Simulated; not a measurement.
Job for the program: R-BHLYP/def2-TZVPPD on SiH4 (SMILES [SiH4]) with ghost functions. Files ending in .json are basis or fitting sets from the Basis Set Exchange.

Input:
```yaml
crystal:
  periodic: [false, false, false]
  atoms:
    - {symbol: Si, position_ang: [0.19509267, -0.00970973, 0.03556828]}
    - {symbol: H, position_ang: [-0.61411930, -1.17604210, 0.45011041]}
    - {symbol: H, position_ang: [-0.44401611, 1.23783362, 0.51022605]}
    - {symbol: H, position_ang: [0.27286745, 0.02523825, -1.44509722]}
    - {symbol: H, position_ang: [1.56163333, -0.11595340, 0.59032957]}
basis:
  gaussian:
    orbitals: def2-TZVPPD.json
    ghost_atoms:
      - {symbol: Se, position_ang: [-0.10444857, 0.02697636, 3.91304398]}
      - {symbol: H, position_ang: [0.31492568, 1.42895628, 3.77074669]}
      - {symbol: H, position_ang: [-1.49857820, 0.37884206, 3.60650533]}
hamiltonian:
  xc: {name: BHLYP}
scf: {lower_state_search: off}
```

The head of its log:

```
Functional definition: BHLYP
[...]
these checks for a lower state are left out or cut short: stability, starts, cluster_reference, orbital_swaps, neighbouring_geometries, increment
integrals: 0.12 GiB planned
1100 factors; their error is unknown
mean field: 0.93 GiB planned
mean field evaluation 1: about -7942.4196 eV, gradient 6.9e0 eV
mean field evaluation 2: about -7942.5880 eV, gradient 2.4e0 eV
```

Problem. Predict the final total energy.

Solution. -291.8869 hartree.
